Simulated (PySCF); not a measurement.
A species of formula C5H4O2 has this rotational fingerprint, computed with PySCF 2.14.0, PBE0-D3(BJ)/def2-SVP geometry optimisation, gas phase:

- Rotational constants: A = 8242, B = 2057, C = 1646 MHz
- Dipole components: |μa| = 3.42 D, |μb| = 0.41 D, |μc| = 0.00 D
- Inertial defect: 0.00 u·Å²
- κ: -0.88

Task: Which structure is it? (One computed conformer of each.)
A. pyranone (`O=c1ccocc1`)
B. `[O:1]=[CH:2][c:3]1[cH:4][cH:5][cH:6][o:7]1` with O1–C2–C3–C4 0° (2-furaldehyde)
C. 4-cyclopentene-1,3-dione (`O=C1C=CC(=O)C1`)
D. `[CH2:1]=[C:2]1[CH:3]=[C:4]1[O:5][CH:6]=[O:7]` with C3–C4–O5–C6 -1°, C4–O5–C6–O7 0°

Result: B. It is O=Cc1ccco1, an asymmetric top, point group Cs. The candidates at the same level (rigid rotor, commonest isotopes):

| SMILES | A (MHz) | B (MHz) | C (MHz) | μa (D) | μb (D) | μc (D) | Δ (u·Å²) | point group | rotor |
| --- | --- | --- | --- | --- | --- | --- | --- | --- | --- |
| O=C1C=CC(=O)C1 | 6711 | 2209 | 1679 | 0.00 | 1.54 | 0.00 | -3.15 | C2v | asymmetric top |
| C=C1C=C1OC=O | 9754 | 1593 | 1369 | 1.59 | 0.55 | 0.00 | -0.01 | Cs | near-prolate asymmetric top |
| O=Cc1ccco1 | 8242 | 2057 | 1646 | 3.42 | 0.41 | 0.00 | 0.00 | Cs | asymmetric top |
| O=c1ccocc1 | 5907 | 2719 | 1862 | 3.80 | 0.00 | 0.00 | 0.00 | C2v | asymmetric top |

`O=c1ccocc1` has B 32 % too high; `O=C1C=CC(=O)C1` has A 19 % too low; `C=C1C=C1OC=O` has B 23 % too low. In the right answer the mirror of this Cs structure is the ab plane, so μc vanishes by symmetry. No structure here is proved a minimum.

Cost: 4 timed runs behind this (PBE0-D3(BJ)/def2-SVP geometry optimisation; inputs of 11 atoms) took 16 to 97 s of wall time each, on one thread of Arm Neoverse V2 (where recorded). Some hosts were shared with other jobs.
